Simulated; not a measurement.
Redistribution: C4H4F2 + C4H5N → C4H5F + C4H4FN

Species: C4H4F2 `FC1=CCC1F`, singlet; C4H5N (pyrrole) `c1cc[nH]c1`, singlet; C4H5F `FC1C=CC1`, singlet; C4H4FN `Fc1ccc[nH]1`, singlet. The partners trade F for H; both sit on C, so the bond types are kept.

Shapes, held fixed at every level: PBE0-D4/def2-TZVP. Programs: an electronic-structure code. The zero-point and thermal change to 298 K, harmonic and unscaled (PBE0-D4/def2-TZVP), is -1.9 kJ/mol.

**Question.** Estimate ΔH(298 K) of this reaction.

**Answer.** The highest level, CCSD(T)/CBS estimate, gives ΔH(298 K) = +19.4 kJ/mol; the levels span +7.6 to +21.1. The column of differences is taken from that level and isn't an error. No measured value is set beside it here. The CBS estimate extrapolates MP2 from def2-TZVPP and def2-QZVPP and adds CCSD(T) − MP2 in the triple-zeta set, cores frozen.

```csv
level,kind,ΔH(298 K) (kJ/mol),less CCSD(T)/CBS estimate
HF/def2-SVP,Hartree–Fock,+7.6,-11.8
HF/def2-TZVPP,Hartree–Fock,+13.5,-5.9
r2SCAN-D4/def2-TZVPP,meta-GGA,+21.1,+1.7
r2SCAN0-D4/def2-TZVPP,global hybrid,+19.4,0.0
wB97X-V/def2-TZVPP,range-separated hybrid,+17.2,-2.2
CCSD(T)/def2-SVP,coupled cluster or CI,+14.2,-5.2
CCSD(T)/def2-TZVPP,coupled cluster or CI,+19.3,-0.1
CCSD(T)/CBS estimate,coupled cluster or CI,+19.4,0.0
```

Time and hardware: 24 of the runs behind this (inputs of 10 atoms) took 3 s to 3.6 min of wall time each (median 6 s), on 2 to 4 threads of AMD EPYC 7B13 or Arm Neoverse V2 (where recorded). Some hosts were shared with other jobs. The program was a development build.
